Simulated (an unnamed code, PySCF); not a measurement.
Stretching the O2–H6 bond in CH4O (SMILES CO) (multiplicity 1 held, fragments rigid). Energies count from the point at 0.962 Å.
Geometry at that point (charge 0, multiplicity 1):
```xyz
6

C     -0.6298     0.1547     0.1504
O      0.6788    -0.2477    -0.2292
H     -0.7986     0.0500     1.2280
H     -1.3246    -0.5022    -0.3709
H     -0.8462     1.1881    -0.1429
H      1.3172     0.3169     0.2173
```

Restricted levels (R-, RO-) in cc, def2 and unpolarised 6-31G sets keep to the state of the molecule at rest. Unrestricted levels (U-) break spin symmetry where that is lower. Active spaces are followed from a long bond inwards. Curves can end on different states.

Frozen-core correlation. Rows in 3-21G, 6-31G* carry no dispersion term and start afresh at each structure (6-31G* with six Cartesian d functions). MP2/6-31G* freezes PySCF's default core.

Codes used: unnamed code (Gaussian basis) for Hartree–Fock, density functionals and correlated methods; PySCF for 3-21G rows, 6-31G* rows. Each number belongs to the level named beside it.

| level | energy at R = 3.079 Å (kJ/mol) |
|---|---|
| R-HF/3-21G | 890.6 |
| R-HF/cc-pVTZ | 882.4 |
| R-B3LYP/6-31G* | 630.8 |
| U-wB97X-V/cc-pVTZ | 457.6 |
| R-MP2/6-31G* | 501.5 |
| U-MP2/cc-pVTZ | 483.7 |
| U-CCSD/cc-pVTZ | 459.4 |
| CASSCF(4,3)/cc-pVTZ | … |
| FIC-MRCISD+Q on CASSCF(4,3)/cc-pVTZ | 460.5 |

Question: Some entries are withheld; supply them.

Answer: 
- CASSCF(4,3)/cc-pVTZ, energy at R = 3.079 Å (kJ/mol): 396.1

Doubts at one or more of the structures used: a restricted determinant that unrestricted orbitals would lower (R-HF/3-21G, R-HF/cc-pVTZ, R-B3LYP/6-31G*, R-MP2/6-31G*); a spin-contaminated determinant (U-wB97X-V/cc-pVTZ, U-MP2/cc-pVTZ, U-CCSD/cc-pVTZ); active orbitals that take no part (CASSCF(4,3)/cc-pVTZ, FIC-MRCISD+Q on CASSCF(4,3)/cc-pVTZ).

The unnamed code is a quantum-chemistry and plane-wave program.
